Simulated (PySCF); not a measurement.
A run for PySCF: R-BP86/6-31G* on CH4 (SMILES C), a point of a bond scan (R = 2.505 Å).

```python
from pyscf import gto, scf, dft, mp
from pyscf.data.elements import chemcore

mol = gto.M(
    atom='''
    C     0.00000000    0.00000000    0.00000000
    H    -1.63305205   -0.62885149   -1.79260296
    H     0.12630460    1.08176828    0.01282702
    H    -0.37572555   -0.33314761    0.96653142
    H     0.95944358   -0.47520698   -0.19996584
    ''',
    basis='6-31g*',
    cart=True,
    charge=0, spin=0, verbose=3, max_memory=1800)
mf = dft.RKS(mol, xc='b88,p86')
mf.conv_tol = 1e-8
mf.max_cycle = 100
mf.kernel()
if not mf.converged:
    mf = mf.newton().run(mf.mo_coeff, mf.mo_occ)
```

**Question.** What total energy does the run end on?

**Answer.** -40.3297 hartree.
